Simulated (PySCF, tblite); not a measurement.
# C₃HNO: protonation, part 4 of 4

tblite 0.8.0 and PySCF 2.14.0. Atoms count from 0. The steps go on from the part before.

## 27. Single point (C3HNO): r2SCAN-D3(BJ)/def2-TZVP

Geometry: PBE0-D3(BJ)/def2-SVP.

Job settings and geometry (Å):

```
{"job": {"kind": "sp", "xc": "r2SCAN", "basis": "def2-TZVP", "d3": "d3bj", "grid": 3, "scf": {"conv": 1e-10, "max_cycle": 100}}, "charge": 0, "multiplicity": 1}
N      2.275668    -0.672530     0.024638
C      1.228991    -0.179642     0.116274
C     -0.043015     0.430419     0.231817
C     -1.166261    -0.247967     0.013156
O     -2.151325    -0.814815    -0.169059
H     -0.140640     1.485106     0.506942
```

The program printed:

```text
final grid: 80152 points
cycle   1  E = -244.6845526915  dE =  8.340e-01  |g| = 7.714e-01  |ddm| = 2.398e+00
cycle   2  E = -243.8382622519  dE =  8.463e-01  |g| = 2.152e+00  |ddm| = 2.314e+00
cycle   3  E = -244.7840185314  dE = -9.458e-01  |g| = 2.949e-01  |ddm| = 1.757e+00
cycle   4  E = -244.8028847623  dE = -1.887e-02  |g| = 1.291e-01  |ddm| = 2.769e-01
cycle   5  E = -244.8069913225  dE = -4.107e-03  |g| = 2.832e-02  |ddm| = 1.036e-01
cycle   6  E = -244.8071957663  dE = -2.044e-04  |g| = 5.562e-03  |ddm| = 2.380e-02
cycle   7  E = -244.8072004156  dE = -4.649e-06  |g| = 4.199e-03  |ddm| = 7.631e-03
cycle   8  E = -244.8072040044  dE = -3.589e-06  |g| = 1.418e-03  |ddm| = 3.923e-03
cycle   9  E = -244.8072044117  dE = -4.073e-07  |g| = 2.862e-04  |ddm| = 9.370e-04
cycle  10  E = -244.8072044316  dE = -1.985e-08  |g| = 6.836e-05  |ddm| = 2.710e-04
cycle  11  E = -244.8072044329  dE = -1.320e-09  |g| = 6.289e-06  |ddm| = 7.907e-05
cycle  12  E = -244.8072044329  dE = -7.390e-12  |g| = 1.525e-06  |ddm| = 6.647e-06
converged SCF energy = -244.8072044329
```

Run time: 15 s. Hardware: 1 thread of Arm Neoverse V1, shared host; peak memory 0.65 GiB.

## 28. Single point (C₃H₂NO+, [NH+]#CC=C=O): r2SCAN-D3(BJ)/def2-TZVP

Geometry: PBE0-D3(BJ)/def2-SVP.

Job settings and geometry (Å):

```
{"job": {"kind": "sp", "xc": "r2SCAN", "basis": "def2-TZVP", "d3": "d3bj", "grid": 3, "scf": {"conv": 1e-10, "max_cycle": 100}}, "charge": 1, "multiplicity": 1}
N      2.260748    -0.667185     0.103841
C      1.209069    -0.192724     0.145403
C     -0.024524     0.416552     0.206137
C     -1.171475    -0.268609    -0.008529
O     -2.148027    -0.815341    -0.182866
H     -0.094344     1.489336     0.435781
H      3.183472    -1.086986     0.075679
```

The program printed:

```text
final grid: 89960 points
cycle   1  E = -245.0287267263  dE =  1.217e+00  |g| = 6.936e-01  |ddm| = 2.460e+00
cycle   2  E = -244.2757460813  dE =  7.530e-01  |g| = 2.050e+00  |ddm| = 1.358e+00
cycle   3  E = -245.1083420049  dE = -8.326e-01  |g| = 2.322e-01  |ddm| = 1.046e+00
cycle   4  E = -245.1197722360  dE = -1.143e-02  |g| = 9.976e-02  |ddm| = 2.067e-01
cycle   5  E = -245.1221974560  dE = -2.425e-03  |g| = 2.495e-02  |ddm| = 7.656e-02
cycle   6  E = -245.1223194577  dE = -1.220e-04  |g| = 1.166e-02  |ddm| = 1.986e-02
cycle   7  E = -245.1223447850  dE = -2.533e-05  |g| = 4.862e-03  |ddm| = 7.094e-03
cycle   8  E = -245.1223503867  dE = -5.602e-06  |g| = 1.625e-03  |ddm| = 3.847e-03
cycle   9  E = -245.1223510232  dE = -6.365e-07  |g| = 1.880e-04  |ddm| = 1.065e-03
cycle  10  E = -245.1223510310  dE = -7.810e-09  |g| = 5.738e-05  |ddm| = 1.874e-04
cycle  11  E = -245.1223510320  dE = -1.049e-09  |g| = 9.322e-06  |ddm| = 5.512e-05
cycle  12  E = -245.1223510321  dE = -1.762e-11  |g| = 3.447e-06  |ddm| = 9.323e-06
converged SCF energy = -245.1223510321
```

Run time: 17 s. Hardware: 1 thread of Arm Neoverse V1, shared host; peak memory 0.65 GiB.

## 29. Single point (C3HNO): r2SCAN-D3(BJ)/def2-TZVP in ethanol

Geometry: PBE0-D3(BJ)/def2-SVP.

Job settings and geometry (Å):

```
{"job": {"kind": "sp", "xc": "r2SCAN", "basis": "def2-TZVP", "d3": "d3bj", "grid": 3, "solvent": "ethanol", "scf": {"conv": 1e-10, "max_cycle": 100}}, "charge": 0, "multiplicity": 1}
N      2.275668    -0.672530     0.024638
C      1.228991    -0.179642     0.116274
C     -0.043015     0.430419     0.231817
C     -1.166261    -0.247967     0.013156
O     -2.151325    -0.814815    -0.169059
H     -0.140640     1.485106     0.506942
```

The program printed:

```text
final grid: 80152 points
cycle   1  E = -244.7121281835  dE =  8.065e-01  |g| = 7.333e-01  |ddm| = 2.396e+00
cycle   2  E = -244.1190411877  dE =  5.931e-01  |g| = 1.862e+00  |ddm| = 1.731e+00
cycle   3  E = -244.8022147277  dE = -6.832e-01  |g| = 2.464e-01  |ddm| = 1.251e+00
cycle   4  E = -244.8160187459  dE = -1.380e-02  |g| = 9.199e-02  |ddm| = 2.164e-01
cycle   5  E = -244.8180535313  dE = -2.035e-03  |g| = 2.173e-02  |ddm| = 7.451e-02
cycle   6  E = -244.8181631881  dE = -1.097e-04  |g| = 6.548e-03  |ddm| = 1.694e-02
cycle   7  E = -244.8181689859  dE = -5.798e-06  |g| = 4.129e-03  |ddm| = 5.638e-03
cycle   8  E = -244.8181724995  dE = -3.514e-06  |g| = 7.916e-04  |ddm| = 3.225e-03
cycle   9  E = -244.8181726426  dE = -1.431e-07  |g| = 1.637e-04  |ddm| = 8.336e-04
cycle  10  E = -244.8181726496  dE = -6.952e-09  |g| = 4.130e-05  |ddm| = 2.385e-04
cycle  11  E = -244.8181726500  dE = -4.561e-10  |g| = 4.205e-06  |ddm| = 4.769e-05
cycle  12  E = -244.8181726500  dE = -4.491e-12  |g| = 2.150e-06  |ddm| = 1.310e-05
converged SCF energy = -244.8181726500
```

Wall time 12 s (1 thread of Arm Neoverse V1, shared host); peak memory 0.65 GiB.

## 30. Single point (C3H2NO+, [NH+]#CC=C=O): r2SCAN-D3(BJ)/def2-TZVP in ethanol

Geometry: PBE0-D3(BJ)/def2-SVP.

Job settings and geometry (Å):

```
{"job": {"kind": "sp", "xc": "r2SCAN", "basis": "def2-TZVP", "d3": "d3bj", "grid": 3, "solvent": "ethanol", "scf": {"conv": 1e-10, "max_cycle": 100}}, "charge": 1, "multiplicity": 1}
N      2.260748    -0.667185     0.103841
C      1.209069    -0.192724     0.145403
C     -0.024524     0.416552     0.206137
C     -1.171475    -0.268609    -0.008529
O     -2.148027    -0.815341    -0.182866
H     -0.094344     1.489336     0.435781
H      3.183472    -1.086986     0.075679
```

The program printed:

```text
final grid: 89960 points
cycle   1  E = -245.1378591170  dE =  1.108e+00  |g| = 6.611e-01  |ddm| = 2.459e+00
cycle   2  E = -244.6339978847  dE =  5.039e-01  |g| = 1.734e+00  |ddm| = 1.161e+00
cycle   3  E = -245.2094975461  dE = -5.755e-01  |g| = 1.997e-01  |ddm| = 8.706e-01
cycle   4  E = -245.2179558419  dE = -8.458e-03  |g| = 7.862e-02  |ddm| = 1.633e-01
cycle   5  E = -245.2193385266  dE = -1.383e-03  |g| = 2.545e-02  |ddm| = 5.651e-02
cycle   6  E = -245.2194426410  dE = -1.041e-04  |g| = 1.231e-02  |ddm| = 1.624e-02
cycle   7  E = -245.2194735044  dE = -3.086e-05  |g| = 3.352e-03  |ddm| = 7.535e-03
cycle   8  E = -245.2194762851  dE = -2.781e-06  |g| = 9.169e-04  |ddm| = 2.832e-03
cycle   9  E = -245.2194764852  dE = -2.001e-07  |g| = 1.478e-04  |ddm| = 6.806e-04
cycle  10  E = -245.2194764905  dE = -5.299e-09  |g| = 3.199e-05  |ddm| = 1.394e-04
cycle  11  E = -245.2194764908  dE = -2.672e-10  |g| = 5.269e-06  |ddm| = 2.818e-05
cycle  12  E = -245.2194764908  dE = -6.423e-12  |g| = 1.762e-06  |ddm| = 5.325e-06
converged SCF energy = -245.2194764908
```

Wall time 13 s (1 thread of Arm Neoverse V1, shared host); peak memory 0.65 GiB.

## 31. Single point (C3H2NO+, N#CCC#[O+]): r2SCAN-D3(BJ)/def2-TZVP

Geometry: PBE0-D3(BJ)/def2-SVP.

Job settings and geometry (Å):

```
{"job": {"kind": "sp", "xc": "r2SCAN", "basis": "def2-TZVP", "d3": "d3bj", "grid": 3, "scf": {"conv": 1e-10, "max_cycle": 100}}, "charge": 1, "multiplicity": 1}
N      2.173527    -0.899770     0.240319
C      1.221471    -0.269882     0.067120
C      0.017783     0.525306    -0.149769
C     -1.163805    -0.278959     0.077509
O     -2.072960    -0.896344     0.253009
H     -0.048574     1.393510     0.542663
H     -0.054264     0.915713    -1.188959
```

The program printed:

```text
final grid: 89960 points
cycle   1  E = -244.9071911102  dE =  1.177e+00  |g| = 8.621e-01  |ddm| = 2.414e+00
cycle   2  E = -242.3005764559  dE =  2.607e+00  |g| = 3.230e+00  |ddm| = 2.784e+00
cycle   3  E = -244.9818230559  dE = -2.681e+00  |g| = 7.056e-01  |ddm| = 2.540e+00
cycle   4  E = -245.0556759815  dE = -7.385e-02  |g| = 3.470e-01  |ddm| = 5.345e-01
cycle   5  E = -245.0792013952  dE = -2.353e-02  |g| = 8.735e-02  |ddm| = 1.783e-01
cycle   6  E = -245.0811579431  dE = -1.957e-03  |g| = 2.209e-02  |ddm| = 7.729e-02
cycle   7  E = -245.0812681043  dE = -1.102e-04  |g| = 5.054e-03  |ddm| = 1.660e-02
cycle   8  E = -245.0812736747  dE = -5.570e-06  |g| = 1.754e-03  |ddm| = 4.121e-03
cycle   9  E = -245.0812743657  dE = -6.910e-07  |g| = 2.657e-04  |ddm| = 1.267e-03
cycle  10  E = -245.0812743807  dE = -1.494e-08  |g| = 3.949e-05  |ddm| = 2.180e-04
cycle  11  E = -245.0812743810  dE = -3.611e-10  |g| = 1.252e-05  |ddm| = 5.239e-05
cycle  12  E = -245.0812743811  dE = -3.672e-11  |g| = 2.534e-06  |ddm| = 1.050e-05
converged SCF energy = -245.0812743811
```

Wall time 18 s (1 thread of Arm Neoverse V1, shared host); peak memory 0.64 GiB.

## 32. Single point (C3H2NO+, N#CCC#[O+]): r2SCAN-D3(BJ)/def2-TZVP in ethanol

Geometry: PBE0-D3(BJ)/def2-SVP.

Job settings and geometry (Å):

```
{"job": {"kind": "sp", "xc": "r2SCAN", "basis": "def2-TZVP", "d3": "d3bj", "grid": 3, "solvent": "ethanol", "scf": {"conv": 1e-10, "max_cycle": 100}}, "charge": 1, "multiplicity": 1}
N      2.173527    -0.899770     0.240319
C      1.221471    -0.269882     0.067120
C      0.017783     0.525306    -0.149769
C     -1.163805    -0.278959     0.077509
O     -2.072960    -0.896344     0.253009
H     -0.048574     1.393510     0.542663
H     -0.054264     0.915713    -1.188959
```

The program printed:

```text
final grid: 89960 points
cycle   1  E = -245.0651595253  dE =  1.019e+00  |g| = 7.824e-01  |ddm| = 2.412e+00
cycle   2  E = -244.0420073081  dE =  1.023e+00  |g| = 2.365e+00  |ddm| = 1.675e+00
cycle   3  E = -245.1948687809  dE = -1.153e+00  |g| = 1.297e-01  |ddm| = 1.228e+00
cycle   4  E = -245.1982349862  dE = -3.366e-03  |g| = 6.906e-02  |ddm| = 1.671e-01
cycle   5  E = -245.1991891767  dE = -9.542e-04  |g| = 2.501e-02  |ddm| = 5.795e-02
cycle   6  E = -245.1993096997  dE = -1.205e-04  |g| = 8.202e-03  |ddm| = 1.656e-02
cycle   7  E = -245.1993230401  dE = -1.334e-05  |g| = 1.573e-03  |ddm| = 5.076e-03
cycle   8  E = -245.1993235782  dE = -5.382e-07  |g| = 2.904e-04  |ddm| = 1.322e-03
cycle   9  E = -245.1993235990  dE = -2.081e-08  |g| = 6.130e-05  |ddm| = 3.177e-04
cycle  10  E = -245.1993236000  dE = -9.605e-10  |g| = 8.556e-06  |ddm| = 8.243e-05
cycle  11  E = -245.1993236000  dE = -1.478e-11  |g| = 4.363e-06  |ddm| = 1.636e-05
converged SCF energy = -245.1993236000
```

It took 13 s on 1 thread of Arm Neoverse V1, shared host; peak memory 0.61 GiB.

## 33. Single point (C3H2NO+, N#CC=C=[OH+]): r2SCAN-D3(BJ)/def2-TZVP

Geometry: PBE0-D3(BJ)/def2-SVP.

Job settings and geometry (Å):

```
{"job": {"kind": "sp", "xc": "r2SCAN", "basis": "def2-TZVP", "d3": "d3bj", "grid": 3, "scf": {"conv": 1e-10, "max_cycle": 100}}, "charge": 1, "multiplicity": 1}
N      2.261690    -0.703522     0.059284
C      1.207084    -0.229390     0.114062
C     -0.077954     0.374762     0.190754
C     -1.189116    -0.220474    -0.112989
O     -2.231426    -0.690972    -0.522539
H     -0.190485     1.414980     0.560162
H     -2.784305    -1.211622     0.115692
```

The program printed:

```text
final grid: 89960 points
cycle   1  E = -244.8914709996  dE =  1.253e+00  |g| = 7.108e-01  |ddm| = 2.454e+00
cycle   2  E = -240.7541344436  dE =  4.137e+00  |g| = 3.106e+00  |ddm| = 2.574e+00
cycle   3  E = -244.9412460341  dE = -4.187e+00  |g| = 6.571e-01  |ddm| = 2.438e+00
cycle   4  E = -245.0213029518  dE = -8.006e-02  |g| = 2.057e-01  |ddm| = 4.283e-01
cycle   5  E = -245.0267999714  dE = -5.497e-03  |g| = 1.078e-01  |ddm| = 1.544e-01
cycle   6  E = -245.0294052934  dE = -2.605e-03  |g| = 1.346e-02  |ddm| = 6.722e-02
cycle   7  E = -245.0294156967  dE = -1.040e-05  |g| = 1.077e-02  |ddm| = 1.316e-02
cycle   8  E = -245.0294424952  dE = -2.680e-05  |g| = 3.556e-03  |ddm| = 8.157e-03
cycle   9  E = -245.0294454535  dE = -2.958e-06  |g| = 5.437e-04  |ddm| = 2.614e-03
cycle  10  E = -245.0294455410  dE = -8.752e-08  |g| = 1.064e-04  |ddm| = 6.061e-04
cycle  11  E = -245.0294455428  dE = -1.802e-09  |g| = 5.483e-05  |ddm| = 1.147e-04
cycle  12  E = -245.0294455435  dE = -7.376e-10  |g| = 2.032e-05  |ddm| = 5.488e-05
cycle  13  E = -245.0294455436  dE = -9.027e-11  |g| = 1.891e-06  |ddm| = 1.638e-05
converged SCF energy = -245.0294455436
```

Wall time 19 s (1 thread of Arm Neoverse V1, shared host); peak memory 0.47 GiB.

## 34. Single point (C3H2NO+, N#CC=C=[OH+]): r2SCAN-D3(BJ)/def2-TZVP in ethanol

Geometry: PBE0-D3(BJ)/def2-SVP.

Job settings and geometry (Å):

```
{"job": {"kind": "sp", "xc": "r2SCAN", "basis": "def2-TZVP", "d3": "d3bj", "grid": 3, "solvent": "ethanol", "scf": {"conv": 1e-10, "max_cycle": 100}}, "charge": 1, "multiplicity": 1}
N      2.261690    -0.703522     0.059284
C      1.207084    -0.229390     0.114062
C     -0.077954     0.374762     0.190754
C     -1.189116    -0.220474    -0.112989
O     -2.231426    -0.690972    -0.522539
H     -0.190485     1.414980     0.560162
H     -2.784305    -1.211622     0.115692
```

The program printed:

```text
final grid: 89960 points
cycle   1  E = -245.0547039771  dE =  1.090e+00  |g| = 6.358e-01  |ddm| = 2.452e+00
cycle   2  E = -244.4245487207  dE =  6.302e-01  |g| = 1.713e+00  |ddm| = 1.693e+00
cycle   3  E = -245.1387690593  dE = -7.142e-01  |g| = 2.312e-01  |ddm| = 1.383e+00
cycle   4  E = -245.1431337909  dE = -4.365e-03  |g| = 1.821e-01  |ddm| = 2.165e-01
cycle   5  E = -245.1499585760  dE = -6.825e-03  |g| = 3.379e-02  |ddm| = 1.009e-01
cycle   6  E = -245.1502317870  dE = -2.732e-04  |g| = 9.187e-03  |ddm| = 2.514e-02
cycle   7  E = -245.1502455166  dE = -1.373e-05  |g| = 4.814e-03  |ddm| = 8.179e-03
cycle   8  E = -245.1502507970  dE = -5.280e-06  |g| = 9.206e-04  |ddm| = 3.388e-03
cycle   9  E = -245.1502509869  dE = -1.899e-07  |g| = 1.700e-04  |ddm| = 1.004e-03
cycle  10  E = -245.1502509940  dE = -7.037e-09  |g| = 3.596e-05  |ddm| = 2.247e-04
cycle  11  E = -245.1502509942  dE = -2.918e-10  |g| = 1.199e-05  |ddm| = 4.051e-05
cycle  12  E = -245.1502509943  dE = -3.058e-11  |g| = 4.764e-06  |ddm| = 1.852e-05
converged SCF energy = -245.1502509943
```

Run time: 13 s. Hardware: 1 thread of Arm Neoverse V1, shared host; peak memory 0.57 GiB.

## 35. Protonation: r2SCAN-D3(BJ)/def2-TZVP

This step combines the energies above: geometries from PBE0-D3(BJ)/def2-SVP, zero-point and thermal terms from PBE0-D3(BJ)/def2-SVP.

Job settings and geometry (Å):

```
{"job": {"kind": "pa", "geom": {"xc": "PBE0", "basis": "def2-SVP", "d3": "d3bj", "grid": 1}, "hess": 1, "level": {"xc": "r2SCAN", "basis": "def2-TZVP", "d3": "d3bj", "grid": 3, "scf": {"conv": 1e-10, "max_cycle": 100}, "solvents": ["ethanol"]}}, "charge": 0, "multiplicity": 1}
N      2.275668    -0.672530     0.024638
C      1.228991    -0.179642     0.116274
C     -0.043015     0.430419     0.231817
C     -1.166261    -0.247967     0.013156
O     -2.151325    -0.814815    -0.169059
H     -0.140640     1.485106     0.506942
```

Output (the driver's rows laid out field by field):

```text
protonation site by site, r2SCAN-D3(BJ)/def2-TZVP // PBE0-D3(BJ)/def2-SVP

row 1
  formula                 C3H2NO
  charge                  1
  multiplicity            1
  smiles                  [NH+]#CC=C=O
  kept                    yes
  pieces                  1
  point_group             Cs
  atom                    0
  element                 N
  electronic              827.42
  enthalpy                803.36
  free_energy             772.8
  solution                ethanol 999.01
  share_gas               1.0
  share_solution          ethanol 1.0

row 2
  formula                 C3H2NO
  charge                  1
  multiplicity            1
  smiles                  N#CCC#[O+]
  kept                    yes
  pieces                  1
  point_group             Cs
  atom                    2
  element                 C
  electronic              719.57
  enthalpy                694.38
  free_energy             663.73
  solution                ethanol 944.87
  share_gas               7.794e-20
  share_solution          ethanol 3.274e-10

row 3
  formula                 C3H2NO
  charge                  1
  multiplicity            1
  smiles                  N#CC=C=[OH+]
  kept                    yes
  pieces                  1
  point_group             C1
  atom                    4
  element                 O
  electronic              583.49
  enthalpy                560.34
  free_energy             530.24
  solution                ethanol 818.62
  share_gas               3.201e-43
  share_solution          ethanol 2.495e-32
```

Run time: 2 min. Hardware: 1 thread of Arm Neoverse V1, shared host; peak memory 0.57 GiB.

Energy given off on adding a proton (kJ/mol, gas phase, 298 K for the thermal columns):

```
site       product  electronic  enthalpy  free energy
  N0  [NH+]#CC=C=O       827.4     803.4        772.8
  C2    N#CCC#[O+]       719.6     694.4        663.7
  O4  N#CC=C=[OH+]       583.5     560.3        530.2
```

Free energies in a continuum (kJ/mol, same sign; the bare proton is left unsolvated, so these are no solution acidities or basicities): ethanol: N0 999.0, C2 944.9, O4 818.6.

## 36. Summary of results

What follows sums up all 4 parts.

| quantity | value |
| --- | --- |
| strongest single infrared mode (GFN2-xTB) | 2285 cm⁻¹, 1474 km/mol |
| zero-point energy (GFN2-xTB) | 19.6 kcal/mol |
| point group | Cs |
| rotational constants (main isotopes) | 30.04, 2.78, 2.55 GHz |
| proton affinity (−ΔH), N0 (wB97X-D3(BJ)/def2-TZVP) | 803.8 kJ/mol |
| proton affinity (−ΔH), C2 (wB97X-D3(BJ)/def2-TZVP) | 718.1 kJ/mol |
| proton affinity (−ΔH), O4 (wB97X-D3(BJ)/def2-TZVP) | 566.2 kJ/mol |
| proton affinity (−ΔH), N0 (r2SCAN-D3(BJ)/def2-TZVP) | 803.4 kJ/mol |
| proton affinity (−ΔH), C2 (r2SCAN-D3(BJ)/def2-TZVP) | 694.4 kJ/mol |

What this shows: All 12 modes are real, so the xTB geometry is a minimum. The strongest single mode, at 2285 cm⁻¹, moves mainly C3. Unscaled tight-binding wavenumbers are off by several per cent, some by more. Its intensities can rank the bands wrongly. Relaxing lowered the energy by 0.058 eV in 4 steps; the close pair that moved most is C2–C3, from 1.304 to 1.330 Å (PBE0/def2-SVP). At wB97X-D3(BJ)/def2-TZVP the proton affinity (−ΔH) runs from 566.2 kJ/mol (O4) to 803.8 kJ/mol (N0). At r2SCAN-D3(BJ)/def2-TZVP the proton affinity (−ΔH) runs from 560.3 kJ/mol (O4) to 803.4 kJ/mol (N0).
